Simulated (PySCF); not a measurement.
Species: 1,1-dimethylallene, C5H8.
SMILES: `C=C=C(C)C`

Theory: PBE0/def2-SVPD in PySCF (dipole) on a GFN2-xTB geometry, gas phase.

Take the most abundant isotopes and a rigid rotor. 

(1) Give the principal moments of inertia and the rotational constants in MHz.

(2) What kind of rotor is it?

(3) Is it planar, by Δ = Ic − Ia − Ib?

(4) Give the other two planar moments, Paa and Pbb, and the rms extents of the mass along the axes.

(5) Give the coordinates in the principal-axis frame, origin at the centre of mass.

(6) List the rotational levels J(Ka,Kc) to J = 3 (cm⁻¹).

(7) Which types of transition are allowed, and where do some lines up to J = 2 fall?

(8) Estimate the classical rotational partition function at 10 K, 200 K and 298.15 K.

Answers

(1) Ia = 59.98, Ib = 138.50, Ic = 188.82 u·Å²; 505379 MHz·u·Å²/I gives A = 8426, B = 3649, C = 2676 MHz.

(2) An asymmetric top. Ray's parameter κ = (2B − A − C)/(A − C) = -0.662; −1 is the prolate and +1 the oblate limit.

(3) Not planar: Δ = Ic − Ia − Ib = -9.66 u·Å². For a rigid frame Δ = −2 Σ m c², so Σ m c² = 4.83 u·Å² lies off the ab plane, practically all of it from hydrogen. The atom farthest from that plane is 0.92 Å away.

(4) Paa = Σ m a² = (Ib + Ic − Ia)/2 = 133.67 and Pbb = Σ m b² = (Ia + Ic − Ib)/2 = 55.15 u·Å². With the mass M = 68.06 u, the rms extents √(P/M) along a, b and c are 1.40, 0.90, 0.27 Å.

(5) The sense of each axis is arbitrary; atoms in the order of the calculation.
```tsv
atom	mass (u)	a (Å)	b (Å)	c (Å)
C1	12.000	2.186	-0.001	0.001
C2	12.000	0.891	-0.002	-0.002
C3	12.000	-0.409	0.000	-0.001
C4	12.000	-1.206	1.275	0.001
C5	12.000	-1.211	-1.273	0.000
H6	1.008	2.754	-0.002	0.920
H7	1.008	2.760	0.000	-0.913
H8	1.008	-0.553	2.144	0.002
H9	1.008	-1.846	1.314	0.882
H10	1.008	-1.845	1.316	-0.881
H11	1.008	-1.850	-1.309	0.883
H12	1.008	-0.561	-2.144	0.001
H13	1.008	-1.851	-1.311	-0.881
```

(6) Above 0(0,0):
J = 1: 1(0,1) 0.2110, 1(1,1) 0.3703, 1(1,0) 0.4028
J = 2: 2(0,2) 0.6285, 2(1,2) 0.7599, 2(1,1) 0.8572, 2(2,1) 1.3352, 2(2,0) 1.3397
J = 3: 3(0,3) 1.2441, 3(1,3) 1.3416, 3(1,2) 1.5358, 3(2,2) 1.9682, 3(2,1) 1.9900, 3(3,1) 2.8486, 3(3,0) 2.8489

(7) The dipole components are |μa| = 0.60 D, |μb| = 0.00 D, |μc| = 0.00 D; the symmetry axis of this C2v structure is a, so μb and μc vanish by symmetry and there are no b-type or c-type lines. Some lines, for components of 0.1 D or more:

| type | branch | J(Ka,Kc) | MHz | lower level (cm⁻¹) |
| --- | --- | --- | --- | --- |
| a | Q | 1(1,0) ← 1(1,1) | 972 | 0.370 |
| a | Q | 2(1,1) ← 2(1,2) | 2917 | 0.760 |
| a | R | 1(0,1) ← 0(0,0) | 6325 | 0.000 |
| a | R | 2(1,2) ← 1(1,1) | 11678 | 0.370 |
| a | R | 2(0,2) ← 1(0,1) | 12517 | 0.211 |
| a | R | 2(1,1) ← 1(1,0) | 13623 | 0.403 |

(8) Point group C2v, symmetry number σ = 2; q = (√π/σ)·√((kT/h)³/(ABC)), k/h = 20836.6 MHz/K: 294 at 10 K, 26300 at 200 K, 47800 at 298.15 K.

Whether it is a minimum is left open (no frequencies). Zero-point vibration and centrifugal distortion are left out. A rigid rotor knows nothing of internal rotation, which can split or shift real lines.

The TDDFT PBE0/def2-SVPD run behind this (13 atoms in its input) needed 21 s of wall time on one thread (processor not recorded).
